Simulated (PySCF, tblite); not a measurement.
# C₃H₆F₂: bond homolysis

What do calculations give for the bond homolysis of C₃H₆F₂ (`CC(C)(F)F`)?

Computed with tblite 0.8.0 and PySCF 2.14.0 and routines of our own; the level stands in each step. Atoms count from 0.

## 1. The system as given

11 atoms, charge 0, multiplicity 1; geometry from: start built from the parent or by distance geometry.

## 2. Relaxing the molecule with GFN2-xTB

What the job is given:

```
{"job": {"kind": "relax", "xc": "GFN2-xTB", "basis": "xTB"}, "charge": 0, "multiplicity": 1}
C      1.133900     0.473700    -0.231000
C      0.031600    -0.166800     0.607800
C     -1.125400    -0.356300    -0.300200
F      0.508700    -1.390800     1.054800
F     -0.266700     0.616400     1.736100
H      0.738400     1.507500    -0.447700
H      2.092300     0.529400     0.260700
H      1.139800    -0.056100    -1.191700
H     -1.950700     0.256900     0.138200
H     -1.386900    -1.426000    -0.347900
H     -0.904200     0.017500    -1.331100
```

Command:

```console
OMP_NUM_THREADS=1 python redox_run.py task.json out
```

The driver reads the jobs from task.json and runs them one after another.

Log:

```text
step      E/eV     max force
  0    -515.53016    1.866
  1    -515.67630    0.936
  2    -515.72827    0.553
  3    -515.76689    0.442
  4    -515.78617    0.428
  5    -515.80722    0.390
  6    -515.82649    0.419
  7    -515.84085    0.361
  8    -515.85017    0.274
  9    -515.85813    0.251
 10    -515.86517    0.292
 11    -515.87170    0.261
 12    -515.87731    0.243
 13    -515.88189    0.168
 14    -515.88502    0.158
 15    -515.88639    0.065
 16    -515.88689    0.055
 17    -515.88720    0.045
 18    -515.88745    0.045
 19    -515.88758    0.028
 20    -515.88766    0.029
 21    -515.88774    0.030
 22    -515.88789    0.052
 23    -515.88811    0.058
 24    -515.88834    0.046
 25    -515.88856    0.047
 26    -515.88880    0.046
 27    -515.88915    0.081
 28    -515.88967    0.096
 29    -515.89025    0.073
 30    -515.89070    0.046
 31    -515.89098    0.048
 32    -515.89124    0.056
 33    -515.89151    0.052
 34    -515.89174    0.035
 35    -515.89189    0.033
 36    -515.89200    0.031
 37    -515.89209    0.025
 38    -515.89215    0.019
 39    -515.89219    0.018
 40    -515.89224    0.021
 41    -515.89231    0.025
 42    -515.89240    0.029
 43    -515.89249    0.023
 44    -515.89257    0.026
 45    -515.89265    0.026
 46    -515.89278    0.034
 47    -515.89301    0.044
 48    -515.89343    0.070
 49    -515.89413    0.123
 50    -515.89528    0.196
 51    -515.89777    0.265
 52    -515.90224    0.220
 53    -515.89847    0.681
 54    -515.90930    0.436
 55    -515.91628    0.110
 56    -515.91560    0.495
 57    -515.92348    0.182
 58    -515.92876    0.116
 59    -515.93990    0.200
 60    -515.94464    0.237
 61    -515.94530    0.284
 62    -515.94999    0.222
 63    -515.95286    0.179
 64    -515.95415    0.103
 65    -515.95615    0.060
 66    -515.95757    0.173
 67    -515.95843    0.072
 68    -515.95866    0.061
 69    -515.95894    0.060
 70    -515.95916    0.048
 71    -515.95946    0.026
 72    -515.95959    0.045
 73    -515.95970    0.030
 74    -515.95979    0.020
 75    -515.95984    0.014
 76    -515.95987    0.014
 77    -515.95990    0.017
 78    -515.95992    0.011
 79    -515.95992    0.007
```

Step by step: (not every step is listed)

```tsv
step	energy from step 0 (eV)	largest force (eV/Å)
0	0.0000	1.8660
1	-0.1461	0.9358
2	-0.1981	0.5534
3	-0.2367	0.4419
4	-0.2560	0.4284
5	-0.2771	0.3898
6	-0.2963	0.4190
7	-0.3107	0.3614
8	-0.3200	0.2743
14	-0.3549	0.1585
20	-0.3575	0.0287
26	-0.3586	0.0460
32	-0.3611	0.0556
38	-0.3620	0.0190
44	-0.3624	0.0256
50	-0.3651	0.1961
56	-0.3854	0.4951
62	-0.4198	0.2224
68	-0.4285	0.0606
74	-0.4296	0.0203
75	-0.4297	0.0141
76	-0.4297	0.0145
77	-0.4297	0.0173
78	-0.4298	0.0114
79	-0.4298	0.0073
```

Distances of close pairs at the start and the end, largest changes first:

```tsv
bond	before (Å)	after (Å)	change (Å)
C0–H5	1.128	1.086	-0.042
C1–F4	1.406	1.370	-0.036
C1–C2	1.483	1.518	+0.035
C2–H10	1.119	1.086	-0.033
C2–H8	1.118	1.086	-0.032
C1–F3	1.388	1.370	-0.018
C2–H9	1.102	1.088	-0.015
C0–H7	1.097	1.086	-0.011
```

The next job starts from the end point, and lists it.

## 3. Infrared spectrum with GFN2-xTB

What the job is given:

```
{"job": {"kind": "ir", "xc": "GFN2-xTB", "basis": "xTB"}, "charge": 0, "multiplicity": 1}
C      1.126302     0.641136    -0.186437
C      0.092216    -0.256256     0.469317
C     -1.214266    -0.385194    -0.293081
F      0.628745    -1.501981     0.660910
F     -0.165464     0.198767     1.735256
H      0.725275     1.645249    -0.288071
H      2.019902     0.673714     0.432541
H      1.382270     0.246157    -1.165228
H     -1.675819     0.592564    -0.394130
H     -1.886086    -1.043524     0.252927
H     -1.022225    -0.805292    -1.275931
```

Log:

```text
mode    cm-1     km/mol
  1     144.7      0.00
  2     187.8      0.01
  3     316.8      5.80
  4     326.1      0.00
  5     403.5      0.28
  6     480.0      9.27
  7     485.8     24.04
  8     789.4     12.48
  9     875.1     84.70
 10     945.4      1.80
 11     971.8     26.63
 12     993.2      0.00
 13    1157.6    175.32
 14    1210.3    137.58
 15    1219.3     92.17
 16    1382.8     29.19
 17    1393.6     27.01
 18    1451.2      2.25
 19    1462.7      1.14
 20    1463.0      0.14
 21    1474.0     13.69
 22    3050.7      3.88
 23    3051.5      6.86
 24    3056.9      0.98
 25    3061.2      1.93
 26    3061.5     12.61
 27    3065.1     25.95
ZPE 224.188  H(298)-E 242.390  G(298)-E 150.173 kJ/mol  S 309.30 J/(mol K)
```

The strongest bands and the atoms that carry them (share of the mass-weighted mode):

```tsv
cm⁻¹	km/mol	atoms
875	84.7	C1 27 %, F3 18 %, F4 18 %
972	26.6	H9 19 %, H6 19 %, C1 17 %, C2 11 %
1158	175.3	C1 44 %
1210	137.6	C1 55 %
1219	92.2	C1 65 %
1383	29.2	H10 13 %, H7 13 %, H8 13 %, H5 13 %
1394	27.0	H7 14 %, H10 14 %, H5 14 %, H8 14 %
3065	25.9	H8 31 %, H10 24 %, H5 21 %, H7 15 %
```

## 4. Relaxing the molecule at PBE0-D3(BJ)/def2-SVP

The job, as its differences from that of step 3:

```diff
@@ -1,2 +1,2 @@
-{"job": {"kind": "ir", "xc": "GFN2-xTB", "basis": "xTB"}, "charge": 0, "multiplicity": 1}
+{"job": {"xc": "PBE0", "basis": "def2-SVP", "d3": "d3bj", "grid": 1, "kind": "geom"}, "charge": 0, "multiplicity": 1}
 C      1.126302     0.641136    -0.186437
```

Log:

```text
step   0  E = -317.06484255  max force = 0.012604
step   1  E = -317.06492009  max force = 0.003532
step   2  E = -317.06524789  max force = 0.002032
step   3  E = -317.06560786  max force = 0.001739
step   4  E = -317.06580964  max force = 0.002660
step   5  E = -317.06589280  max force = 0.002488
step   6  E = -317.06591635  max force = 0.001112
step   7  E = -317.06591972  max force = 0.000244
optimisation converged
```

It took 35 s on 1 thread of Arm Neoverse N1, shared host.

Along the way:

```tsv
step	energy from step 0 (eV)	largest force component (eV/Å)
0	0.0000	0.6481
1	-0.0021	0.1816
2	-0.0110	0.1045
3	-0.0208	0.0894
4	-0.0263	0.1368
5	-0.0286	0.1279
6	-0.0292	0.0572
7	-0.0293	0.0125
```

Close pairs (by a distance rule), those that changed most:

```tsv
bond	before (Å)	after (Å)	change (Å)
C0–H5	1.086	1.098	+0.012
C2–H8	1.086	1.098	+0.012
C2–H10	1.086	1.098	+0.012
C0–H7	1.086	1.098	+0.012
C0–H6	1.088	1.099	+0.011
C2–H9	1.088	1.099	+0.011
C1–C2	1.518	1.508	-0.011
C0–C1	1.518	1.508	-0.010
```

The final coordinates are the input of the step that follows.

```tsv
at the end point	value
point group (found at 0.08 Å tolerance)	C2v
rotational constants (GHz, main isotopes)	5.198, 4.863, 4.846
dipole moment (D)	2.20
```

## 5. Harmonic vibrations (C₃H₆F₂): PBE0-D3(BJ)/def2-SVP

What the job is given:

```
{"job": {"xc": "PBE0", "basis": "def2-SVP", "d3": "d3bj", "grid": 2, "kind": "hessian"}, "charge": 0, "multiplicity": 1}
C      1.167238     0.564280    -0.157330
C      0.035006    -0.185203     0.497971
C     -1.199591    -0.382169    -0.344539
F      0.491833    -1.410162     0.890146
F     -0.316928     0.471437     1.641317
H      0.841850     1.574502    -0.440287
H      2.000897     0.643080     0.553826
H      1.510895     0.031673    -1.054215
H     -1.622645     0.588503    -0.636231
H     -1.945023    -0.936752     0.241703
H     -0.956824    -0.956267    -1.248866
```

Log:

```text
coarse grid: 9152 points
cycle   1  E = -316.9295116303  dE =  4.189e-01  |g| = 7.155e-01  |ddm| = 3.104e+00
cycle   2  E = -316.8656913964  dE =  6.382e-02  |g| = 9.693e-01  |ddm| = 1.301e+00
cycle   3  E = -317.0214924874  dE = -1.558e-01  |g| = 7.158e-02  |ddm| = 7.495e-01
cycle   4  E = -317.0225543474  dE = -1.062e-03  |g| = 2.310e-02  |ddm| = 7.802e-02
cycle   5  E = -317.0226833466  dE = -1.290e-04  |g| = 2.592e-03  |ddm| = 2.265e-02
cycle   6  E = -317.0226846895  dE = -1.343e-06  |g| = 9.583e-04  |ddm| = 3.395e-03
final grid: 89064 points
cycle   7  E = -317.0658668977  dE = -2.237e-05  |g| = 7.404e-03  |ddm| = 1.845e-02
cycle   8  E = -317.0658593361  dE =  7.562e-06  |g| = 9.917e-03  |ddm| = 1.352e-02
cycle   9  E = -317.0658787813  dE = -1.945e-05  |g| = 7.163e-04  |ddm| = 7.533e-03
cycle  10  E = -317.0658788815  dE = -1.002e-07  |g| = 1.345e-04  |ddm| = 7.131e-04
cycle  11  E = -317.0658788850  dE = -3.539e-09  |g| = 2.030e-05  |ddm| = 1.214e-04
cycle  12  E = -317.0658788851  dE = -8.765e-11  |g| = 8.102e-06  |ddm| = 3.180e-05
converged SCF energy = -317.0658788851

mode    cm-1
  1     214.7
  2     254.9
  3     334.9
  4     356.0
  5     433.9
  6     522.5
  7     538.8
  8     808.8
  9     926.7
 10     944.6
 11     994.2
 12    1006.1
 13    1250.8
 14    1281.0
 15    1281.4
 16    1403.4
 17    1407.8
 18    1443.7
 19    1453.2
 20    1466.6
 21    1468.4
 22    3079.0
 23    3082.2
 24    3188.2
 25    3190.5
 26    3191.5
 27    3193.6
ZPE 231.582  H(298)-E 248.726  G(298)-E 158.902 kJ/mol  S 301.27 J/(mol K)
```

Run time: 3 min. Hardware: 1 thread of Arm Neoverse N1, shared host; peak memory 1.6 GiB.

Zero-point energy 231.58 kJ/mol (xTB gave 224.19).

## 6. Single point (C₃H₆F₂): M06-2X/def2-TZVP

Geometry: PBE0-D3(BJ)/def2-SVP.

The job, as its differences from that of step 5:

```diff
@@ -1,2 +1,2 @@
-{"job": {"xc": "PBE0", "basis": "def2-SVP", "d3": "d3bj", "grid": 2, "kind": "hessian"}, "charge": 0, "multiplicity": 1}
+{"job": {"kind": "sp", "xc": "M06-2X", "basis": "def2-TZVP", "grid": 3}, "charge": 0, "multiplicity": 1}
 C      1.167238     0.564280    -0.157330
```

Log:

```text
coarse grid: 40976 points
cycle   1  E = -317.5484866005  dE =  5.965e-01  |g| = 7.024e-01  |ddm| = 2.246e+00
cycle   2  E = -317.5392140403  dE =  9.273e-03  |g| = 8.204e-01  |ddm| = 7.291e-01
cycle   3  E = -317.6375733213  dE = -9.836e-02  |g| = 5.222e-02  |ddm| = 3.495e-01
cycle   4  E = -317.6379982678  dE = -4.249e-04  |g| = 2.649e-02  |ddm| = 4.733e-02
cycle   5  E = -317.6381472067  dE = -1.489e-04  |g| = 4.035e-03  |ddm| = 2.070e-02
cycle   6  E = -317.6381511693  dE = -3.963e-06  |g| = 5.659e-04  |ddm| = 3.740e-03
final grid: 129728 points
cycle   7  E = -317.6389747465  dE = -9.446e-06  |g| = 1.623e-03  |ddm| = 1.379e-02
cycle   8  E = -317.6389750565  dE = -3.100e-07  |g| = 1.214e-03  |ddm| = 2.271e-03
cycle   9  E = -317.6389753230  dE = -2.665e-07  |g| = 1.429e-04  |ddm| = 9.048e-04
cycle  10  E = -317.6389753278  dE = -4.792e-09  |g| = 9.288e-05  |ddm| = 2.139e-04
converged SCF energy = -317.6389753278
```

Run time: 22 s. Hardware: 1 thread of Arm Neoverse N1, shared host; peak memory 0.85 GiB.

## 7. Optimising the geometry with GFN2-xTB

This step treats C2H3F2 radical, labelled `C[C](F)F` (the label fixes atoms and charge, not where charge and spin sit).

What the job is given:

```
{"job": {"kind": "relax", "xc": "GFN2-xTB", "basis": "xTB"}, "charge": 0, "multiplicity": 2}
C      0.051200    -0.191300     0.492700
C     -1.210300    -0.373500    -0.367600
F      0.509300    -1.417800     0.893300
F     -0.319400     0.486100     1.620700
H     -1.625900     0.584700    -0.624900
H     -1.956000    -0.938500     0.232900
H     -0.956400    -0.950400    -1.259900
```

Log:

```text
step      E/eV     max force
  0    -413.34463    2.748
  1    -413.46226    1.529
  2    -413.52115    0.624
  3    -413.53582    0.423
  4    -413.55287    0.570
  5    -413.56330    0.521
  6    -413.57554    0.365
  7    -413.58381    0.259
  8    -413.58959    0.213
  9    -413.59210    0.127
 10    -413.59295    0.080
 11    -413.59336    0.075
 12    -413.59376    0.060
 13    -413.59399    0.042
 14    -413.59405    0.016
 15    -413.59406    0.008
```

The steps of the relaxation:

```tsv
step	energy from step 0 (eV)	largest force (eV/Å)
0	0.0000	2.7482
1	-0.1176	1.5288
2	-0.1765	0.6240
3	-0.1912	0.4229
4	-0.2082	0.5702
5	-0.2187	0.5207
6	-0.2309	0.3653
7	-0.2392	0.2591
8	-0.2450	0.2132
9	-0.2475	0.1275
10	-0.2483	0.0801
11	-0.2487	0.0754
12	-0.2491	0.0599
13	-0.2494	0.0415
14	-0.2494	0.0162
15	-0.2494	0.0082
```

Close pairs (by a distance rule), those that changed most:

```tsv
bond	before (Å)	after (Å)	change (Å)
C0–C1	1.538	1.478	-0.060
C0–F2	1.369	1.342	-0.027
C0–F3	1.367	1.342	-0.025
C1–H5	1.112	1.097	-0.014
C1–H4	1.076	1.087	+0.011
C1–H6	1.092	1.087	-0.005
```

The next job starts from the end point, and lists it.

## 8. Vibrational analysis with GFN2-xTB

What the job is given:

```
{"job": {"kind": "ir", "xc": "GFN2-xTB", "basis": "xTB"}, "charge": 0, "multiplicity": 2}
C     -0.075429    -0.258573     0.551515
C     -1.237683    -0.399302    -0.350106
F      0.603073    -1.365530     0.890125
F     -0.203129     0.526091     1.632378
H     -1.600875     0.588195    -0.623398
H     -2.057108    -0.949458     0.129243
H     -0.936354    -0.942228    -1.242412
```

Log:

```text
mode    cm-1     km/mol
  1     112.9      0.05
  2     340.1      0.09
  3     370.4      5.83
  4     451.0     14.28
  5     863.6     12.95
  6     969.0     19.30
  7    1044.4     12.72
  8    1191.9    275.87
  9    1270.4    166.45
 10    1375.8     45.79
 11    1433.8     10.27
 12    1434.8      6.89
 13    2895.5      7.49
 14    3045.2      1.37
 15    3053.6      5.52
ZPE 118.744  H(298)-E 133.571  G(298)-E 45.620 kJ/mol  S 294.99 J/(mol K)
```

Which atoms move in the most intense modes:

```tsv
cm⁻¹	km/mol	atoms
451	14.3	F3 38 %, F2 38 %, C0 12 %
864	12.9	C1 32 %, F2 22 %, F3 22 %
969	19.3	H4 26 %, H6 26 %, C1 18 %
1044	12.7	H5 42 %, C1 19 %, C0 18 %
1192	275.9	C0 62 %
1270	166.4	C0 69 %
1376	45.8	H5 26 %, H4 25 %, H6 25 %, C1 22 %
1434	10.3	H4 50 %, H6 32 %, H5 12 %
```

## 9. Relaxing the molecule at PBE0-D3(BJ)/def2-SVP

This step treats C2H3F2 radical, labelled `C[C](F)F` (the label fixes atoms and charge, not where charge and spin sit).

The job, as its differences from that of step 8:

```diff
@@ -1,2 +1,2 @@
-{"job": {"kind": "ir", "xc": "GFN2-xTB", "basis": "xTB"}, "charge": 0, "multiplicity": 2}
+{"job": {"xc": "PBE0", "basis": "def2-SVP", "d3": "d3bj", "grid": 1, "kind": "geom"}, "charge": 0, "multiplicity": 2}
 C     -0.075429    -0.258573     0.551515
```

Log:

```text
step   0  E = -277.15124522  max force = 0.016984
step   1  E = -277.15011052  max force = 0.018777
step   2  E = -277.15222231  max force = 0.005297
step   3  E = -277.15261189  max force = 0.001981
step   4  E = -277.15268340  max force = 0.000949
step   5  E = -277.15272046  max force = 0.000915
step   6  E = -277.15275049  max force = 0.000972
step   7  E = -277.15276091  max force = 0.000574
step   8  E = -277.15276769  max force = 0.000288
optimisation converged
```

It took 26 s on 1 thread of Arm Neoverse N1, shared host.

The steps of the relaxation: (the energy doesn't fall at every step)

```tsv
step	energy from step 0 (eV)	largest force component (eV/Å)
0	0.0000	0.8734
1	0.0309	0.9656
2	-0.0266	0.2724
3	-0.0372	0.1019
4	-0.0391	0.0488
5	-0.0401	0.0471
6	-0.0410	0.0500
7	-0.0412	0.0295
8	-0.0414	0.0148
```

Distances of close pairs at the start and the end, largest changes first:

```tsv
bond	before (Å)	after (Å)	change (Å)
C0–F3	1.342	1.327	-0.015
C0–F2	1.342	1.327	-0.015
C1–H6	1.087	1.098	+0.011
C1–H4	1.087	1.098	+0.011
C1–H5	1.097	1.106	+0.009
C0–C1	1.478	1.482	+0.005
```

The end geometry stands in the next job.

```tsv
at the end point	value
point group (found at 0.08 Å tolerance)	Cs
rotational constants (GHz, main isotopes)	10.249, 9.220, 5.131
dipole moment (D)	1.85
⟨S²⟩	0.752
```

## 10. Harmonic vibrations (C2H3F2 radical): PBE0-D3(BJ)/def2-SVP

What the job is given:

```
{"job": {"xc": "PBE0", "basis": "def2-SVP", "d3": "d3bj", "grid": 2, "kind": "hessian"}, "charge": 0, "multiplicity": 2}
C     -0.021503    -0.447569     0.528194
C     -1.225742    -0.213993    -0.303777
F      0.425395    -1.697253     0.543436
F     -0.078756     0.028034     1.765884
H     -1.472083     0.855589    -0.321796
H     -2.092170    -0.768026     0.103897
H     -1.044721    -0.558694    -1.330334
```

Log:

```text
coarse grid: 6208 points
cycle   1  E = -277.0444841407  dE =  4.128e-01  |g| = 4.491e-01  |ddm| = 1.991e+00
cycle   2  E = -276.9864432778  dE =  5.804e-02  |g| = 6.244e-01  |ddm| = 7.294e-01
cycle   3  E = -277.1167474143  dE = -1.303e-01  |g| = 4.522e-02  |ddm| = 4.411e-01
cycle   4  E = -277.1174874818  dE = -7.401e-04  |g| = 1.891e-02  |ddm| = 4.970e-02
cycle   5  E = -277.1176817750  dE = -1.943e-04  |g| = 3.854e-03  |ddm| = 2.368e-02
cycle   6  E = -277.1176929498  dE = -1.117e-05  |g| = 8.816e-04  |ddm| = 6.258e-03
cycle   7  E = -277.1176937676  dE = -8.178e-07  |g| = 2.347e-04  |ddm| = 2.081e-03
final grid: 61744 points
cycle   8  E = -277.1526700673  dE = -1.417e-05  |g| = 3.255e-03  |ddm| = 8.350e-03
cycle   9  E = -277.1526679004  dE =  2.167e-06  |g| = 4.121e-03  |ddm| = 5.829e-03
cycle  10  E = -277.1526750754  dE = -7.175e-06  |g| = 4.172e-04  |ddm| = 3.110e-03
cycle  11  E = -277.1526751360  dE = -6.059e-08  |g| = 6.603e-05  |ddm| = 3.908e-04
cycle  12  E = -277.1526751377  dE = -1.680e-09  |g| = 2.325e-05  |ddm| = 7.414e-05
cycle  13  E = -277.1526751380  dE = -2.880e-10  |g| = 5.784e-06  |ddm| = 3.190e-05
cycle  14  E = -277.1526751380  dE = -2.626e-11  |g| = 1.581e-06  |ddm| = 9.242e-06
converged SCF energy = -277.1526751380

mode    cm-1
  1     198.0
  2     377.0
  3     461.7
  4     549.4
  5     890.3
  6     985.3
  7    1084.0
  8    1308.5
  9    1309.9
 10    1418.8
 11    1442.3
 12    1448.2
 13    3031.3
 14    3150.6
 15    3200.9
ZPE 124.748  H(298)-E 138.609  G(298)-E 52.818 kJ/mol  S 287.75 J/(mol K)
```

Wall time 95 s (1 thread of Arm Neoverse N1, shared host); peak memory 1.2 GiB.

Zero-point energy 124.75 kJ/mol (xTB gave 118.74).

(Part 1 of 3 ends here.)
